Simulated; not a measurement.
# Which is lower?

Two relaxed structures of C$_{4}$H$_{3}$ (charge -1), closed shell (PBE0-D4/def2-TZVPD; forces vanish, vibrations not checked).

A:

| atom | x (Å) | y (Å) | z (Å) |
| --- | --- | --- | --- |
| C1 | -0.7651 | 0.9830 | 0.0173 |
| C2 | 0.1018 | -0.0347 | 0.1963 |
| C3 | 1.0205 | -0.7752 | 1.0849 |
| C4 | 0.8208 | -1.1453 | -0.2060 |
| H5 | -1.2632 | 1.1560 | -0.9349 |
| H6 | -0.9937 | 1.6687 | 0.8310 |
| H7 | 1.0789 | -1.8526 | -0.9886 |

B:

```csv
atom,x (Å),y (Å),z (Å)
C1,-0.8779,0.9411,0.2346
C2,0.1688,-0.0977,0.3071
C3,1.0450,-0.7893,1.0997
C4,0.9295,-1.0254,-0.3496
H5,-1.2635,1.0885,-0.7843
H6,-0.4891,1.9007,0.5978
H7,-1.7205,0.6794,0.8868
```

Computed with an electronic-structure code (basis: def2-TZVPPD); correlated methods freeze the cores. B3LYP uses VWN-RPA correlation.

Which structure is lower at CCSD(T), and by how much? (Judge from chemistry; the value comes from the calculation.)

By the calculation: A, by 13.35 kcal/mol (electronic energy, against the other). By their contacts, A is C₄H₃ ([CH2][C]1[C][CH]1), total charge -1 and B is C₄H₃ ([CH3][C]1[C][C]1), total charge -1.

All methods give the same order:

```
   method  E(B) − E(A) (kcal/mol)
   PBE-D4                   18.66
r2SCAN-D4                   17.39
  PBE0-D4                   16.88
 B3LYP-D4                   16.26
  wB97M-V                   13.34
       HF                    7.54
      MP2                   15.05
     CCSD                   12.52
  CCSD(T)                   13.35
```

No T1 diagnostic of these runs exceeds 0.016.

Labels in which every atom is bracketed show which atoms are joined, not bond orders.

For scale, one of the runs: CCSD(T)/def2-TZVPPD, 199 basis functions, launched by `dft run in.yaml --threads 2 --pin off --events-out ev --progress --plain --max-ram 4352MiB`. Time: 62 s of wall clock on 2 CPU threads of an Arm Neoverse V1; the host was shared. Peak host memory: 2.5 GiB.
